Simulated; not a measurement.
Input:

Input:
```yaml
crystal:
  periodic: [false, false, false]
  atoms:
    - {symbol: C, position_ang: [-0.00000000, -0.00000000, -1.11416072]}
    - {symbol: S, position_ang: [0.00000000, 0.00000000, 0.41781027]}
basis:
  gaussian:
    orbitals: def2-TZVPD
hamiltonian:
  xc: {name: wB97M-V}
magnetization: {spin_polarized: true, initial_magnetization: 2}
```

### Question
Which total energy does the run end on?

### Answer
-436.08123 Eh (wB97M-V/def2-TZVPD), for the unrestricted triplet (⟨S²⟩ = 2.03) at this fixed geometry. This is an excited state: the ground state of CS is a closed-shell singlet. The basis has 83 functions.
